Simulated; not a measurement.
# The pair FH···CH₃Cl: a pair, distance and slip

A grid of calculations on the pair FH···CH₃Cl, to see where the energy is lowest and how it rises around there.

Method: RKS PBE0-D4/def2-TZVPD; program: unnamed code.

## Step 1: The starting structure

7 atoms, charge 0, spin multiplicity 1.

Atoms are counted from 1 here; the program's logs count them from 0.

Bond lengths: F1–H2 0.948 Å, C3–Cl4 1.806 Å, C3–H5 1.102 Å, C3–H6 1.103 Å, C3–H7 1.103 Å. Angles: Cl4–C3–H5 107.6°, Cl4–C3–H6 108.1°, Cl4–C3–H7 108.1°, H5–C3–H6 111.1°, H5–C3–H7 111.1°, H6–C3–H7 110.8°.

As a file:

```xyz
7

F    -0.18595    0.24014   -2.55962
H     0.41476    0.13128   -1.83407
C    -0.18231   -0.07078    0.95786
Cl    1.37722   -0.11007    0.04720
H     0.05314   -0.20311    2.02653
H    -0.81612   -0.89323    0.58680
H    -0.66063    0.90577    0.77530
```

This geometry comes from a loose relaxation at PBE in a small basis, which is not shown.

## Step 2: The minimum at this level

The input, input.yaml:

```yaml
crystal:
  periodic: [false, false, false]
  atoms:
    - { symbol: F, position_ang: [-0.185949, 0.240141, -2.559624] }
    - { symbol: H, position_ang: [0.414756, 0.131282, -1.83407] }
    - { symbol: C, position_ang: [-0.182313, -0.070777, 0.957857] }
    - { symbol: Cl, position_ang: [1.377217, -0.110073, 0.047205] }
    - { symbol: H, position_ang: [0.05314, -0.203114, 2.026532] }
    - { symbol: H, position_ang: [-0.816119, -0.893234, 0.5868] }
    - { symbol: H, position_ang: [-0.660632, 0.905775, 0.7753] }
basis:
  gaussian: { orbitals: def2-TZVPD }
hamiltonian:
  xc: pbe0
  dispersion: d4
output:
  forces: true
relax:
  f_tol: 0.003
  max_steps: 120
```

Launch:

```bash
$ dft run input.yaml --threads 1 --pin off --max-ram 2560MiB --backend cpu --events-out ev --progress --plain --runs-dir out
```

What it wrote:

```text
Warning: RAYON_NUM_THREADS=1 ignored (pool sized by the plan → 1); use --threads N
The last accepted step is kept in <dir> (removed where the run ends without a failure and the disk answers)
Engine: dft, aarch64-unknown-linux-gnu
Functional definition: PBE0
  parameter a = 0.25
  parameter kappa = 0.804
  parameter beta = 0.06672455060314922
  exchange = (1 - a)*pbe_x(kappa = kappa, mu = beta*pi^2/3) + a*exact_x
  correlation = pbe_c(beta = beta)
883 factors; their error is unknown
mean field evaluation 1: about -16331.9567 eV, gradient 4.7e1 eV
mean field evaluation 2: about -16328.5358 eV, gradient 6.5e1 eV
mean field evaluation 4: about -16335.9821 eV, gradient 2.0e0 eV
mean field evaluation 8: about -16336.0152 eV, gradient 4.0e-2 eV
mean field -16336.01517086 eV, -600.3374845803 hartree, gradient 1.4e-5 eV, S^2 0.000000; 0 other end points of the search recorded, 0 dependent functions left out
the calculation of the forces begins
reference -16336.01521596 eV, -600.3374862378 hartree; 18, 18 occupied and 141, 141 virtual orbitals, 883 factors
relax step   1: F+E_penalty+E_count = -16336.07896060 eV  Δ(F+E_penalty+E_count) = +0.000e0 eV  max|allowed force component| = 5.582e-1 eV/Å  Δτ_max = 0.0000 Å  (26 SCF iters, accepted)
these checks for a lower state are left out or cut short: starts, cluster_reference, orbital_swaps, neighbouring_geometries, increment
883 factors; their error is unknown
mean field evaluation 16: about -16336.0046 eV, gradient 1.9e0 eV
mean field -16336.03678863 eV, -600.3382790187 hartree, gradient 1.9e-5 eV, S^2 0.000000; 0 other end points of the search recorded, 0 dependent functions left out
the calculation of the forces begins
reference -16336.03683370 eV, -600.3382806749 hartree; 18, 18 occupied and 141, 141 virtual orbitals, 883 factors
relax step   2: F+E_penalty+E_count = -16336.10068895 eV  Δ(F+E_penalty+E_count) = -2.173e-2 eV  max|allowed force component| = 1.965e-1 eV/Å  Δτ_max = 0.0188 Å  (29 SCF iters, accepted)
these checks for a lower state are left out or cut short: starts, cluster_reference, orbital_swaps, neighbouring_geometries, increment
883 factors; their error is unknown
mean field -16336.03957866 eV, -600.3383815503 hartree, gradient 1.8e-5 eV, S^2 0.000000; 0 other end points of the search recorded, 0 dependent functions left out
the calculation of the forces begins
reference -16336.03962386 eV, -600.3383832116 hartree; 18, 18 occupied and 141, 141 virtual orbitals, 883 factors
relax step   3: F+E_penalty+E_count = -16336.10334238 eV  Δ(F+E_penalty+E_count) = -2.653e-3 eV  max|allowed force component| = 1.084e-1 eV/Å  Δτ_max = 0.0244 Å  (30 SCF iters, accepted)
these checks for a lower state are left out or cut short: starts, cluster_reference, orbital_swaps, neighbouring_geometries, increment
883 factors; their error is unknown
mean field evaluation 32: about -16336.0396 eV, gradient 3.4e-1 eV
mean field -16336.03976565 eV, -600.3383884221 hartree, gradient 1.8e-5 eV, S^2 0.000000; 0 other end points of the search recorded, 0 dependent functions left out
the calculation of the forces begins
reference -16336.03981084 eV, -600.3383900828 hartree; 18, 18 occupied and 141, 141 virtual orbitals, 883 factors
relax step   4: F+E_penalty+E_count = -16336.10347167 eV  Δ(F+E_penalty+E_count) = -1.293e-4 eV  max|allowed force component| = 9.782e-2 eV/Å  Δτ_max = 0.0084 Å  (31 SCF iters, accepted)
these checks for a lower state are left out or cut short: starts, cluster_reference, orbital_swaps, neighbouring_geometries, increment
883 factors; their error is unknown
mean field -16336.03943190 eV, -600.3383761570 hartree, gradient 1.8e-5 eV, S^2 0.000000; 0 other end points of the search recorded, 0 dependent functions left out
the calculation of the forces begins
reference -16336.03947706 eV, -600.3383778166 hartree; 18, 18 occupied and 141, 141 virtual orbitals, 883 factors
relax step   5: F+E_penalty+E_count = -16336.10318633 eV  Δ(F+E_penalty+E_count) = +2.853e-4 eV  max|allowed force component| = 1.278e-1 eV/Å  Δτ_max = 0.0391 Å  (30 SCF iters, rejected (line search))
these checks for a lower state are left out or cut short: starts, cluster_reference, orbital_swaps, neighbouring_geometries, increment
883 factors; their error is unknown
mean field -16336.04033745 eV, -600.3384094353 hartree, gradient 1.8e-5 eV, S^2 0.000000; 0 other end points of the search recorded, 0 dependent functions left out
the calculation of the forces begins
reference -16336.04038259 eV, -600.3384110942 hartree; 18, 18 occupied and 141, 141 virtual orbitals, 883 factors
relax step   6: F+E_penalty+E_count = -16336.10413015 eV  Δ(F+E_penalty+E_count) = -6.585e-4 eV  max|allowed force component| = 2.227e-2 eV/Å  Δτ_max = 0.0183 Å  (30 SCF iters, accepted)
these checks for a lower state are left out or cut short: starts, cluster_reference, orbital_swaps, neighbouring_geometries, increment
883 factors; their error is unknown
mean field -16336.04034055 eV, -600.3384095494 hartree, gradient 1.8e-5 eV, S^2 0.000000; 0 other end points of the search recorded, 0 dependent functions left out
the calculation of the forces begins
reference -16336.04038568 eV, -600.3384112080 hartree; 18, 18 occupied and 141, 141 virtual orbitals, 883 factors
relax step   7: F+E_penalty+E_count = -16336.10419210 eV  Δ(F+E_penalty+E_count) = -6.195e-5 eV  max|allowed force component| = 2.807e-3 eV/Å  Δτ_max = 0.0073 Å  (31 SCF iters, accepted)
883 factors; their error is unknown
mean field evaluation 64: about -16336.0403 eV, gradient 1.8e-5 eV
mean field -16336.04034055 eV, -600.3384095495 hartree, gradient 1.8e-5 eV, S^2 0.000000; 1 other end points of the search recorded, 0 dependent functions left out
the calculation of the forces begins
reference -16336.04038568 eV, -600.3384112080 hartree; 18, 18 occupied and 141, 141 virtual orbitals, 883 factors
Total energy: -16336.10423723 eV, -600.3407577090 hartree
Atom 0 at    -0.202745     0.238055    -2.543430 Å, force    -0.000693     0.000170    -0.000645 eV/Å
Atom 1 at     0.411168     0.132319    -1.848812 Å, force     0.000706    -0.000271     0.000959 eV/Å
Atom 2 at    -0.175747    -0.070515     0.953426 Å, force     0.000367    -0.000120     0.002807 eV/Å
Atom 3 at     1.375265    -0.110871     0.077982 Å, force     0.000684     0.000176    -0.001251 eV/Å
Atom 4 at     0.035860    -0.202399     2.011158 Å, force    -0.001085     0.000229    -0.001263 eV/Å
Atom 5 at    -0.798562    -0.878777     0.579770 Å, force    -0.000106    -0.000048    -0.000377 eV/Å
Atom 6 at    -0.645139     0.892188     0.769906 Å, force     0.000126    -0.000135    -0.000229 eV/Å
Dipole moment:    -0.074887    -0.051180     0.653185 e Å
```

It took 35 s on 1 thread of Arm Neoverse V2, shared host; peak memory 0.28 GiB.

The steps of the relaxation:

```csv
step,energy from step 1 (eV),largest force component (eV/Å)
1,0.0000,0.5582
2,-0.0217,0.1965
3,-0.0244,0.1084
4,-0.0245,0.0978
5,-0.0242,0.1278
6,-0.0252,0.0223
7,-0.0252,0.0028
```

Distances of close pairs at the start and the end, largest changes first:

```csv
bond,before (Å),after (Å),change (Å)
C3–Cl4,1.806,1.781,-0.025
C3–H6,1.103,1.087,-0.016
C3–H7,1.103,1.087,-0.016
C3–H5,1.102,1.087,-0.016
F1–H2,0.948,0.933,-0.015
```

## Step 3: Reference: CH₃Cl by itself, as typed

The input, input.yaml:

```yaml
crystal:
  periodic: [false, false, false]
  atoms:
    - { symbol: C, position_ang: [-0.175747, -0.070515, 0.953426] }
    - { symbol: Cl, position_ang: [1.375265, -0.110871, 0.077982] }
    - { symbol: H, position_ang: [0.03586, -0.202399, 2.011158] }
    - { symbol: H, position_ang: [-0.798562, -0.878777, 0.57977] }
    - { symbol: H, position_ang: [-0.645139, 0.892188, 0.769906] }
basis:
  gaussian: { orbitals: def2-TZVPD }
hamiltonian:
  xc: pbe0
  dispersion: d4
output:
  forces: true
```

Launch:

```bash
$ dft run input.yaml --threads 1 --pin off --max-ram 2560MiB --backend cpu --events-out ev --progress --plain --runs-dir out
```

What it wrote:

```text
Warning: RAYON_NUM_THREADS=1 ignored (pool sized by the plan → 1); use --threads N
[... 7 set-up lines as earlier in the session ...]
635 factors; their error is unknown
mean field evaluation 1: about -13601.1446 eV, gradient 3.5e1 eV
mean field evaluation 2: about -13599.9567 eV, gradient 4.0e1 eV
mean field evaluation 4: about -13603.9353 eV, gradient 8.2e-1 eV
mean field evaluation 8: about -13603.9544 eV, gradient 2.9e-1 eV
mean field -13603.95448141 eV, -499.9361061002 hartree, gradient 3.9e-5 eV, S^2 0.000000; 0 other end points of the search recorded, 0 dependent functions left out
the calculation of the forces begins
reference -13603.95451814 eV, -499.9361074502 hartree; 13, 13 occupied and 97, 97 virtual orbitals, 635 factors
Total energy: -13603.99554454 eV, -499.9376151423 hartree
Atom 0 at    -0.175747    -0.070515     0.953426 Å, force     0.215466    -0.007929    -0.098846 eV/Å
Atom 1 at     1.375265    -0.110871     0.077982 Å, force    -0.102531     0.004883     0.036810 eV/Å
Atom 2 at     0.035860    -0.202399     2.011158 Å, force    -0.061009     0.002908     0.021740 eV/Å
Atom 3 at    -0.798562    -0.878777     0.579770 Å, force    -0.026475    -0.006232     0.019468 eV/Å
Atom 4 at    -0.645139     0.892188     0.769906 Å, force    -0.025452     0.006370     0.020827 eV/Å
Dipole moment:    -0.351170     0.009113     0.198451 e Å
```

Run time: 1.8 s. Hardware: 1 thread of Arm Neoverse V2, shared host; peak memory 0.15 GiB.

## Step 4: Reference: HF by itself, as typed

The input, input.yaml:

```yaml
crystal:
  periodic: [false, false, false]
  atoms:
    - { symbol: F, position_ang: [-0.202745, 0.238055, -2.54343] }
    - { symbol: H, position_ang: [0.411168, 0.132319, -1.848812] }
basis:
  gaussian: { orbitals: def2-TZVPD }
hamiltonian:
  xc: pbe0
  dispersion: d4
output:
  forces: true
```

Launch:

```bash
$ dft run input.yaml --threads 1 --pin off --max-ram 2560MiB --backend cpu --events-out ev --progress --plain --runs-dir out
```

What it wrote:

```text
Warning: RAYON_NUM_THREADS=1 ignored (pool sized by the plan → 1); use --threads N
[... 7 set-up lines as earlier in the session ...]
248 factors; their error is unknown
mean field evaluation 1: about -2730.4832 eV, gradient 3.2e1 eV
mean field evaluation 2: about -2728.6990 eV, gradient 4.9e1 eV
mean field evaluation 4: about -2731.8700 eV, gradient 1.5e-1 eV
mean field evaluation 8: about -2731.8781 eV, gradient 6.6e-4 eV
mean field -2731.87814048 eV, -100.3946699293 hartree, gradient 1.2e-5 eV, S^2 0.000000; 0 other end points of the search recorded, 0 dependent functions left out
the calculation of the forces begins
reference -2731.87816903 eV, -100.3946709784 hartree; 5, 5 occupied and 44, 44 virtual orbitals, 248 factors
Total energy: -2731.87968658 eV, -100.3947267473 hartree
Atom 0 at    -0.202745     0.238055    -2.543430 Å, force     0.459688    -0.079173     0.520119 eV/Å
Atom 1 at     0.411168     0.132319    -1.848812 Å, force    -0.459688     0.079173    -0.520119 eV/Å
Dipole moment:     0.249974    -0.043054     0.282835 e Å
```

Run time: 0.26 s. Hardware: 1 thread of Arm Neoverse V2, shared host; peak memory 0.069 GiB.

## Step 5: The grid

The axes are (1) separation of Cl4 and H2 along their line in the relaxed pair: 11 values from 1.821 to 3.221 Å; (2) sideways slip of F1, H2: 11 values from −2.20 Å.

Nothing else is relaxed (both partners rigid). Energies count from the two partners far apart, frozen as in the relaxed pair, each in its own basis (no counterpoise correction). Points are written as (first, second).

Below, 3 of the grid's runs; all are launched alike.

(Continued in part 2 of 2.)
